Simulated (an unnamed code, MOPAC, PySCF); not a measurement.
System: acetic acid, C2H4O2 (charge 0, singlet). SMILES: CC(=O)O
Geometry: optimised at B3LYP-D3(BJ)/def2-TZVP (unnamed code).

Unscaled harmonic wavenumbers (cm⁻¹) in rising order, each level at the stationary point that it reaches from this structure (no distance between atoms moves by over 0.3 Å); the order of modes can differ between levels, and a negative number is imaginary. B3LYP-D3(BJ)/def2-TZVP (PySCF, at the structure above): 76, 425, 547, 587, 670, 862, 1000, 1071, 1202, 1339, 1410, 1472, 1478, 1820, 3056, 3114, 3165, 3727.

PM3 (MOPAC): 41, 387, 466, 504, 568, 962, 975, 1006, 1241, 1354, 1381, 1386, 1455, 1981, 3075, 3088, 3170, 3853. Zero-point energy 38.4 against 38.6 kcal/mol; where all levels lie over 400 cm⁻¹, the wavenumbers are on average 0.979 times those of B3LYP-D3(BJ)/def2-TZVP.

HF/3-21G (unnamed code): 123, 434, 581, 616, 698, 897, 1104, 1205, 1284, 1476, 1570, 1632, 1644, 1970, 3228, 3285, 3334, 3869. Zero-point energy 41.4 against 38.6 kcal/mol; where all levels lie over 400 cm⁻¹, the wavenumbers are on average 1.076 times those of B3LYP-D3(BJ)/def2-TZVP.

B3LYP/6-31G* (unnamed code): 77, 420, 546, 582, 688, 866, 1009, 1080, 1226, 1364, 1434, 1501, 1505, 1858, 3073, 3134, 3187, 3686. Zero-point energy 38.9 against 38.6 kcal/mol; where all levels lie over 400 cm⁻¹, the wavenumbers are on average 1.010 times those of B3LYP-D3(BJ)/def2-TZVP.
